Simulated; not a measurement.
The input, for the program:

```yaml
crystal:
  periodic: [false, false, false]
  atoms:
    - {symbol: As, position_ang: [0.000000, 0.000000, 0.000000]}
    - {symbol: H, position_ang: [0.000000, 0.000000, 1.641400]}
basis:
  gaussian: {orbitals: def2-mTZVP}
total_charge: 1
magnetization: {spin_polarized: false, initial_magnetization: 5}
correlation: {active_space: {window: {electrons: 7, orbitals: 7}, states: [{multiplicity: 6, irrep: E1u, weights: [1]}]}}
```

```sh
$ dft run in.yaml --threads 1 --pin off --events-out ev --progress --plain --max-ram 2393MiB
```

Q: How does this run end?

A: Stopped by an error. The input was made wrong on purpose (irrep not in the group), so the run isn't a sound calculation of what was asked.
```
530 factors; integrals over basis functions are off by at most 1.8e-7 eV
mean field evaluation 1: about -60789.7471 eV, gradient 9.9e0 eV
mean field evaluation 2: about -60789.7478 eV, gradient 9.9e0 eV
mean field evaluation 4: about -60790.9138 eV, gradient 1.6e0 eV
mean field evaluation 8: about -60790.9160 eV, gradient 2.3e-4 eV
mean field -60790.91594995 eV, -2234.0249555977 hartree, gradient 1.5e-6 eV, S^2 8.750000; 0 other end points of the search recorded, 0 dependent functions left out
reference -60790.91594995 eV, -2234.0249555977 hartree; 19, 14 occupied and 20, 25 virtual orbitals, 530 factors
Error: the irrep E1u is not accepted for these orbitals, which take A1, B1, B2, A2, or 1 to 4
```

Time and hardware: the run behind this (2 atoms in its input) lasted 0.3 s of wall time on one thread of Arm Neoverse V2. The host was shared, so the time is rough. The program was a development build.
